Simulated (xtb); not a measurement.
xtb was given this input:
```
$ xtb mol.xyz --gfn 2 --chrg 1 --uhf 1 --json

# file mol.xyz
9

O     -0.00798452    -0.00251073     1.15090764
C     -0.00772947     1.07855182     0.35476202
C      0.00283925    -1.08008955     0.35012622
C      0.00316098     0.71058145    -0.95411083
C      0.01009858    -0.70641198    -0.95715390
H     -0.01572036     2.03941226     0.82982610
H      0.00426721    -2.04301371     0.82105887
H      0.00592920     1.35759045    -1.80703656
H      0.01918407    -1.34969359    -1.81285061
```

**Question.** Predict the total energy from xtb with GFN2-xTB.

**Answer.** -14.1112 Eh

**Question.** What is the computed partial charges in atom order (GFN2-xTB)?

**Answer.** O1 -0.05, C2 0.18, C3 0.18, C4 0.01, C5 0.01, H6 0.18, H7 0.18, H8 0.16, H9 0.16
